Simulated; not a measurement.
Width of the whole s-p valence band of wurtzite AlN at several levels of theory

No measured value is used here.

```tsv
level (code)	value (eV)	cell (Å³/atom)
LDA	15.02	10.45
PBE	15.18	10.45
PBEsol-D3(BJ)	15.27	10.28
r²SCAN	15.97	10.45
LC-ωPBE	17.80	10.27
```

Widths are read from band energies on the run's k points.  Values are at the measured cell; PBEsol-D3(BJ) at the level's own relaxed cell; LC-ωPBE at the level's own equilibrium cell. Cutoffs and k meshes differ between the levels. The program's density-functional and Hartree–Fock values are scalar-relativistic unless marked +SOC, with PAW data made under PBE.

The program is an electronic-structure code.
